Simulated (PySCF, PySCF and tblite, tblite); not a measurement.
# C₄H₆O: conformers and averaged spectra, part 4 of 4

PySCF and tblite. Atoms count from 0. Earlier steps stand in the parts before.

### 25 Shieldings, conformer 1: PBE0/pcSseg-1 in water

Job settings and geometry (Å):

```
{"job": {"xc": "PBE0", "basis": "pcSseg-1", "solvent": "water", "kind": "nmr", "pop": false}, "charge": 0, "multiplicity": 1}
C     -0.580382     1.368080     0.107946
C      0.001851     0.163436     0.016114
C     -0.714498    -1.140927    -0.104168
C      1.482694     0.113027     0.025277
O      2.122356    -0.903007    -0.082822
H     -1.666586     1.491390     0.097804
H      0.026781     2.274968     0.194413
H     -0.474795    -1.789664     0.752817
H     -1.802778    -1.005516    -0.155402
H     -0.374222    -1.682827    -0.999754
H      1.984481     1.109603     0.136366
```

The log of the run:

```text
coarse grid: 9152 points
cycle   1  E = -230.8006862024  dE =  5.649e-01  |g| = 7.216e-01  |ddm| = 2.913e+00
cycle   2  E = -230.5552376193  dE =  2.454e-01  |g| = 1.348e+00  |ddm| = 1.875e+00
cycle   3  E = -230.8994835557  dE = -3.442e-01  |g| = 1.124e-01  |ddm| = 1.407e+00
cycle   4  E = -230.9023642821  dE = -2.881e-03  |g| = 4.011e-02  |ddm| = 1.267e-01
cycle   5  E = -230.9027544957  dE = -3.902e-04  |g| = 8.275e-03  |ddm| = 4.157e-02
cycle   6  E = -230.9027698829  dE = -1.539e-05  |g| = 2.505e-03  |ddm| = 7.766e-03
cycle   7  E = -230.9027710959  dE = -1.213e-06  |g| = 8.886e-04  |ddm| = 2.981e-03
final grid: 88272 points
cycle   8  E = -230.9427720549  dE = -9.383e-06  |g| = 1.124e-02  |ddm| = 2.355e-02
cycle   9  E = -230.9427191697  dE =  5.289e-05  |g| = 2.029e-02  |ddm| = 2.461e-02
cycle  10  E = -230.9427975237  dE = -7.835e-05  |g| = 1.754e-03  |ddm| = 1.648e-02
cycle  11  E = -230.9427982012  dE = -6.775e-07  |g| = 1.308e-04  |ddm| = 1.298e-03
cycle  12  E = -230.9427982039  dE = -2.698e-09  |g| = 8.078e-05  |ddm| = 1.747e-04
cycle  13  E = -230.9427982053  dE = -1.459e-09  |g| = 2.181e-05  |ddm| = 6.566e-05
cycle  14  E = -230.9427982054  dE = -1.101e-10  |g| = 4.842e-06  |ddm| = 2.063e-05
converged SCF energy = -230.9427982054

GIAO shielding tensors (ppm)
atom      isotropic    diamagn.    paramagn.     s11        s22        s33       span
  0 C       36.562     254.306    -217.744    -83.986     37.293    156.377    240.363
  1 C       30.414     263.889    -233.475    -77.121     18.492    149.873    226.994
  2 C      168.278     246.253     -77.975    157.154    164.712    182.968     25.814
  3 C      -18.015     246.610    -264.625    -96.700    -37.962     80.619    177.320
  4 O     -292.664     401.329    -693.994   -878.349   -363.491    363.847   1242.196
  5 H       24.294      30.204      -5.910     20.526     24.215     28.142      7.617
  6 H       24.732      30.177      -5.445     21.201     24.964     28.030      6.828
  7 H       29.375      29.075       0.300     25.853     27.155     35.118      9.265
  8 H       29.352      29.597      -0.245     25.281     28.467     34.307      9.027
  9 H       29.294      29.236       0.058     25.538     27.469     34.875      9.337
 10 H       21.779      28.517      -6.738     20.254     21.304     23.780      3.526
```

Wall time 6.7 s (1 thread of Arm Neoverse V1, shared host); peak memory 0.59 GiB.

In short: HOMO -7.61 eV, LUMO -1.62 eV; dipole 3.89 D.

### 26 Single-point energy, conformer 1: PBE0/def2-TZVP in water

The job, as its differences from that of step 25:

```diff
@@ -1,2 +1,2 @@
-{"job": {"xc": "PBE0", "basis": "pcSseg-1", "solvent": "water", "kind": "nmr", "pop": false}, "charge": 0, "multiplicity": 1}
+{"job": {"xc": "PBE0", "basis": "def2-TZVP", "solvent": "water", "kind": "sp"}, "charge": 0, "multiplicity": 1}
 C     -0.580382     1.368080     0.107946
```

The log of the run:

```text
coarse grid: 9152 points
cycle   1  E = -230.9575365504  dE =  5.594e-01  |g| = 7.405e-01  |ddm| = 2.470e+00
cycle   2  E = -230.6861543563  dE =  2.714e-01  |g| = 1.409e+00  |ddm| = 2.662e+00
cycle   3  E = -231.0604535918  dE = -3.743e-01  |g| = 1.235e-01  |ddm| = 2.121e+00
cycle   4  E = -231.0637947158  dE = -3.341e-03  |g| = 4.676e-02  |ddm| = 1.095e-01
cycle   5  E = -231.0643178225  dE = -5.231e-04  |g| = 9.261e-03  |ddm| = 4.127e-02
cycle   6  E = -231.0643365510  dE = -1.873e-05  |g| = 2.963e-03  |ddm| = 8.444e-03
cycle   7  E = -231.0643383002  dE = -1.749e-06  |g| = 1.123e-03  |ddm| = 4.336e-03
final grid: 88272 points
cycle   8  E = -231.0547328631  dE = -3.665e-05  |g| = 1.087e-02  |ddm| = 7.161e-02
cycle   9  E = -231.0546843381  dE =  4.853e-05  |g| = 1.948e-02  |ddm| = 2.156e-02
cycle  10  E = -231.0547560183  dE = -7.168e-05  |g| = 1.921e-03  |ddm| = 1.568e-02
cycle  11  E = -231.0547567764  dE = -7.581e-07  |g| = 2.006e-04  |ddm| = 1.712e-03
cycle  12  E = -231.0547567834  dE = -7.042e-09  |g| = 1.163e-04  |ddm| = 2.207e-04
cycle  13  E = -231.0547567865  dE = -3.023e-09  |g| = 2.748e-05  |ddm| = 8.033e-05
cycle  14  E = -231.0547567866  dE = -1.641e-10  |g| = 8.795e-06  |ddm| = 3.081e-05
converged SCF energy = -231.0547567866
```

It took 7 s on 1 thread of Arm Neoverse V1, shared host; peak memory 0.81 GiB.

This run: HOMO -7.62 eV, LUMO -1.65 eV; dipole 3.99 D.

### 27 Shieldings, conformer 2: PBE0/pcSseg-1 in water

Job settings and geometry (Å):

```
{"job": {"xc": "PBE0", "basis": "pcSseg-1", "solvent": "water", "kind": "nmr", "pop": false}, "charge": 0, "multiplicity": 1}
C     -0.436302    -1.421920    -0.164895
C     -0.114071    -0.131040    -0.005822
C      1.264432     0.434113    -0.148135
C     -1.204041     0.827129     0.339489
O     -2.359958     0.531245     0.504913
H      0.310421    -2.178515    -0.418694
H     -1.476527    -1.733948    -0.038419
H      1.296136     1.209525    -0.931200
H      1.593865     0.915540     0.787295
H      1.995900    -0.342807    -0.407549
H     -0.869718     1.893280     0.440766
```

The log of the run:

```text
coarse grid: 9152 points
cycle   1  E = -230.7931550562  dE =  5.581e-01  |g| = 7.280e-01  |ddm| = 2.908e+00
cycle   2  E = -230.5381429917  dE =  2.550e-01  |g| = 1.370e+00  |ddm| = 1.826e+00
cycle   3  E = -230.8937000346  dE = -3.556e-01  |g| = 1.161e-01  |ddm| = 1.365e+00
cycle   4  E = -230.8967813758  dE = -3.081e-03  |g| = 4.066e-02  |ddm| = 1.302e-01
cycle   5  E = -230.8971812864  dE = -3.999e-04  |g| = 8.119e-03  |ddm| = 4.120e-02
cycle   6  E = -230.8971952858  dE = -1.400e-05  |g| = 2.455e-03  |ddm| = 6.641e-03
cycle   7  E = -230.8971964019  dE = -1.116e-06  |g| = 9.053e-04  |ddm| = 2.480e-03
final grid: 88272 points
cycle   8  E = -230.9377614956  dE = -1.031e-05  |g| = 1.068e-02  |ddm| = 2.139e-02
cycle   9  E = -230.9377138141  dE =  4.768e-05  |g| = 1.928e-02  |ddm| = 2.293e-02
cycle  10  E = -230.9377845582  dE = -7.074e-05  |g| = 1.732e-03  |ddm| = 1.539e-02
cycle  11  E = -230.9377852067  dE = -6.485e-07  |g| = 1.504e-04  |ddm| = 1.206e-03
cycle  12  E = -230.9377852097  dE = -2.917e-09  |g| = 1.112e-04  |ddm| = 2.205e-04
cycle  13  E = -230.9377852126  dE = -2.983e-09  |g| = 2.684e-05  |ddm| = 9.916e-05
cycle  14  E = -230.9377852128  dE = -1.715e-10  |g| = 5.074e-06  |ddm| = 2.377e-05
converged SCF energy = -230.9377852128

GIAO shielding tensors (ppm)
atom      isotropic    diamagn.    paramagn.     s11        s22        s33       span
  0 C       51.533     253.498    -201.964    -60.212     48.386    166.426    226.638
  1 C       35.866     263.180    -227.315    -82.463     40.916    149.144    231.606
  2 C      164.451     246.725     -82.274    153.208    155.504    184.641     31.432
  3 C      -15.809     246.979    -262.788    -95.032    -40.343     87.949    182.980
  4 O     -283.457     400.660    -684.117   -860.577   -369.508    379.714   1240.291
  5 H       25.240      30.282      -5.043     22.764     24.468     28.487      5.723
  6 H       24.617      30.658      -6.041     22.438     23.464     27.949      5.510
  7 H       29.004      28.698       0.307     25.791     26.408     34.814      9.024
  8 H       29.018      28.700       0.318     25.800     26.422     34.832      9.031
  9 H       29.051      29.420      -0.369     25.386     28.364     33.404      8.018
 10 H       21.740      28.293      -6.552     19.765     21.509     23.948      4.183
```

Run time: 6.6 s. Hardware: 1 thread of Arm Neoverse V1, shared host; peak memory 0.59 GiB.

In short: HOMO -7.63 eV, LUMO -1.77 eV; dipole 3.78 D.

### 28 Single-point energy, conformer 2: PBE0/def2-TZVP in water

The job, as its differences from that of step 27:

```diff
@@ -1,2 +1,2 @@
-{"job": {"xc": "PBE0", "basis": "pcSseg-1", "solvent": "water", "kind": "nmr", "pop": false}, "charge": 0, "multiplicity": 1}
+{"job": {"xc": "PBE0", "basis": "def2-TZVP", "solvent": "water", "kind": "sp"}, "charge": 0, "multiplicity": 1}
 C     -0.436302    -1.421920    -0.164895
```

The log of the run:

```text
coarse grid: 9152 points
cycle   1  E = -230.9488526595  dE =  5.537e-01  |g| = 7.480e-01  |ddm| = 2.479e+00
cycle   2  E = -230.6680527676  dE =  2.808e-01  |g| = 1.431e+00  |ddm| = 2.615e+00
cycle   3  E = -231.0538371986  dE = -3.858e-01  |g| = 1.271e-01  |ddm| = 2.084e+00
cycle   4  E = -231.0573911141  dE = -3.554e-03  |g| = 4.699e-02  |ddm| = 1.114e-01
cycle   5  E = -231.0579196164  dE = -5.285e-04  |g| = 8.615e-03  |ddm| = 3.911e-02
cycle   6  E = -231.0579351373  dE = -1.552e-05  |g| = 2.532e-03  |ddm| = 6.970e-03
cycle   7  E = -231.0579364224  dE = -1.285e-06  |g| = 6.252e-04  |ddm| = 3.586e-03
final grid: 88272 points
cycle   8  E = -231.0490519602  dE = -3.666e-05  |g| = 1.018e-02  |ddm| = 6.693e-02
cycle   9  E = -231.0490099475  dE =  4.201e-05  |g| = 1.817e-02  |ddm| = 1.946e-02
cycle  10  E = -231.0490722226  dE = -6.228e-05  |g| = 1.895e-03  |ddm| = 1.480e-02
cycle  11  E = -231.0490729430  dE = -7.204e-07  |g| = 1.905e-04  |ddm| = 1.558e-03
cycle  12  E = -231.0490729490  dE = -6.011e-09  |g| = 1.194e-04  |ddm| = 2.418e-04
cycle  13  E = -231.0490729524  dE = -3.405e-09  |g| = 2.648e-05  |ddm| = 1.166e-04
cycle  14  E = -231.0490729526  dE = -1.548e-10  |g| = 9.725e-06  |ddm| = 2.320e-05
converged SCF energy = -231.0490729526
```

Wall time 6.9 s (1 thread of Arm Neoverse V1, shared host); peak memory 0.82 GiB.

Key values: HOMO -7.63 eV, LUMO -1.82 eV; dipole 3.87 D.

### 29 Boltzmann average: properties at PBE0/pcSseg-1 in water

Job settings and geometry (Å):

```
{"job": {"study": "conf", "smiles": "C=C(C)C=O", "search": {"seed": 4875, "n_embed": 90, "ff_keep": 14, "window": 4.0, "nmax": 5, "temps": [180, 230, 298.15, 330, 400], "t_ref": 298.15, "order": 0.0005, "geom": true}, "level": {"nmr": {"xc": "PBE0", "basis": "pcSseg-1", "solvent": "water"}, "sp": {"xc": "PBE0", "basis": "def2-TZVP", "solvent": "water"}}, "kind": "conf"}, "charge": 0, "multiplicity": 1}
C     -0.580382     1.368080     0.107946
C      0.001851     0.163436     0.016114
C     -0.714498    -1.140927    -0.104168
C      1.482694     0.113027     0.025277
O      2.122356    -0.903007    -0.082822
H     -1.666586     1.491390     0.097804
H      0.026781     2.274968     0.194413
H     -0.474795    -1.789664     0.752817
H     -1.802778    -1.005516    -0.155402
H     -0.374222    -1.682827    -0.999754
H      1.984481     1.109603     0.136366
```

The log of the run:

```text
conformer  sym    E(xTB)   E(DFT)   G(298.15 K)  weight  dipole/D
    1     Cs      0.000    0.000    0.000   0.9978    3.988
    2     Cs      0.426    3.588    3.634   0.0022    3.868

mean shielding (ppm) by class
class atoms           180 K      230 K   298.15 K      330 K      400 K
  0 C  0             36.562     36.567     36.594     36.621      36.72
  1 C  1             30.415     30.416     30.426     30.436     30.472
  2 C  2            168.278    168.277     168.27    168.263    168.238
  3 C  3            -18.014    -18.014     -18.01    -18.006    -17.991
  4 O  4           -292.664   -292.661   -292.644   -292.628   -292.567
  5 H  5             24.294     24.295     24.296     24.298     24.304
  6 H  6             24.732     24.732     24.731     24.731      24.73
  7 H  7,8,9          29.34      29.34      29.34     29.339     29.337
  8 H  10            21.779     21.779     21.779     21.779     21.779
```

Wall time 27 s (1 thread of Arm Neoverse V1, shared host). This counts the runs that the step sums up.

Against the first level, at 298 K (shifts, ppm; largest changes first):

```tsv
atoms	PBE0/pcSseg-1	PBE0/pcSseg-1 in water	change
O4	687.9	635.8	-52.1
C0	141.6	148.9	+7.3
C3	196.7	203.5	+6.8
H6	6.02	6.51	+0.49
H5	6.49	6.94	+0.46
C1	155.0	155.1	+0.1
C2	17.3	17.2	-0.1
H7, H8, H9	1.88	1.90	+0.02
H10	9.46	9.46	+0.00
```

Weights: from PBE0/def2-TZVP energies 1: 100 %, 2: 0 %; from PBE0/def2-TZVP in water energies 1: 100 %, 2: 0 % (with a dispersion term where the level has one and the same thermal terms, so they don't follow from the SCF energies alone). Times: 28 s and 27 s.

### 30 Results

The summary covers parts 1 to 4.

| quantity | value |
| --- | --- |
| conformers | 2; the first in weight is no. 1 (Cs), 100 % at 298 K |
| root-mean-square dipole | 2.90 D |
| averaged 13C shifts (PBE0/pcSseg-1) | 196.7, 155.0, 141.6, 17.3 ppm |
| averaged 1H shifts (PBE0/pcSseg-1) | 9.46, 6.49, 6.02, 1.88 ppm |

**Reading.** At 298 K conformer 1 holds 100 % of the ensemble (100 % at 180 K, 99 % at 400 K). Going from PBE0/pcSseg-1 to PBE0/pcSseg-1 in cyclohexane moves O4 most, by 20.0 ppm; the energies behind both averages, dispersion terms included where typed, rank the same conformer first. Going from PBE0/pcSseg-1 to PBE0/pcSseg-1 in chloroform moves O4 most, by 36.5 ppm; the energies behind both averages, dispersion terms included where typed, rank the same conformer first. Between PBE0/pcSseg-1 and PBE0/pcSseg-1 in acetone, O4 changes most, by 48.9 ppm; the energies behind both averages, dispersion terms included where typed, rank the same conformer first. Going from PBE0/pcSseg-1 to PBE0/pcSseg-1 in water moves O4 most, by 52.1 ppm; the energies behind both averages, dispersion terms included where typed, rank the same conformer first.
